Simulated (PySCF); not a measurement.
## diethyl ether: gas-phase deprotonation enthalpies at several levels

Structure: `CCOCC` (C4H10O). Numbering: `[CH3:1][CH2:2][O:3][CH2:4][CH3:5]`

All levels share the PBE0-D3(BJ)/ma-def2-SVP structures and the GFN2-xTB thermal terms; only the single-point energies (PySCF) change. Values are gas-phase deprotonation enthalpies (298 K, kJ/mol).

| level | C2 | time |
| --- | --- | --- |
| LDA/ma-def2-TZVP | 1661 | 62 s |
| PBE-D3(BJ)/ma-def2-TZVP | 1691 | 79 s |
| TPSS-D3(BJ)/ma-def2-TZVP (grid 3) | 1712 | 2.1 min |
| CAM-B3LYP-D3(BJ)/ma-def2-TZVP | 1717 | 48 s |
| PBE0-D3(BJ)/6-311++G(2d,2p) | 1721 | 39 s |
| PBE0-D3(BJ)/ma-def2-TZVP | 1721 | – |
| TPSSh-D3(BJ)/ma-def2-TZVP (grid 3) | 1721 | 93 s |
| PBE0-D3(BJ)/ma-def2-SVP | 1723 | 16 s |
| ωB97X-D3(BJ)/ma-def2-TZVP | 1733 | 49 s |
| PBE0-D3(BJ)/def2-SV(P) | 1760 | 8.7 s |
| PBE0-D3(BJ)/cc-pVDZ | 1763 | 14 s |
| HF/ma-def2-TZVP | 1768 | 12 s |

Times are wall times for all single points of a level on 1 thread of Arm Neoverse N1, a shared host; the dash marks the run that also made the structures. LDA, PBE, TPSS ran on a slower path of this set-up, which computes the density-fitting integrals anew in every SCF cycle while the other levels store them. So the times needn't show the usual order of cost, and those levels read slower than they are.

Hartree-Fock leaves out electron correlation, so its deprotonation energies can be off by tens of kJ/mol.

The spread: 107 kJ/mol, from 1661 to 1768.

Caveats: C1 is not listed: the run failed or kept an imaginary mode, or the ion rearranged or equalled another.

Bases without diffuse functions serve anions poorly.
